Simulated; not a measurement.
Consider the isomerisation: `FCC1CC1` → `FC1CCC1`.

Gas-phase electronic energies from the program, PBE0-D4/def2-TZVP geometries. CCSD(T)/CBS is the MP2 limit (def2-TZVPP, def2-QZVPP) plus CCSD(T) − MP2 in def2-TZVPP, frozen cores. DFT in def2-TZVPP. B3LYP here is the variant with VWN-RPA as its local correlation; programs differ in this. Each species was taken in one conformer, which may not be the lowest.

(1) Is it downhill or uphill in electronic energy at CCSD(T)/CBS, and by how much? (An estimate is asked.)

(2) What do these levels give: B97M-V, PBE0-D4, ωB97M-V, BLYP, PBE0, B3LYP, r2SCANh, r2SCAN0, CAM-B3LYP, CCSD(T)/def2-SVP, CCSD(T)/def2-TZVPP, SCS-MP2/def2-QZVPP? (Estimate.)

Largest T1 diagnostic among the species: 0.010.

Answers

(1) The program gave: Downhill: ΔE = -20.9 kJ/mol.

(2) Computed: B97M-V -16.0, PBE0-D4 -19.7, ωB97M-V -20.3, BLYP -12.7, PBE0 -19.0, B3LYP -14.3, r2SCANh -15.4, r2SCAN0 -16.2, CAM-B3LYP -16.6, CCSD(T)/def2-SVP -21.4, CCSD(T)/def2-TZVPP -21.3, SCS-MP2/def2-QZVPP -18.5 kJ/mol.

Leaving LDA and LC-ωPBE aside and taking each functional with its dispersion term where it has one, the values, not all of them listed here, spread over 5.5 kJ/mol, from PBE-QIDH to r2SCAN-D4. LDA lies −5.4 kJ/mol from PBE without D4. From BLYP to BHLYP (50 % exact exchange), in def2-TZVPP and without D4, ΔE moves by −3.7 kJ/mol.

Wall times of runs on species here (12 atoms): LC-wPBE/def2-TZVPP single point, 2 s; r2SCAN-D4/def2-TZVPP single point (2 runs), 3.5 to 4.6 s each; PBE0-D4/def2-TZVP relaxation (2 runs), 17 to 20 s each; CCSD(T)/def2-TZVPP single point (2 runs), 42 s to 2.9 min each. They ran on 4 threads of Arm Neoverse V1 (where recorded). Some hosts were shared with other jobs. The program was a development build.
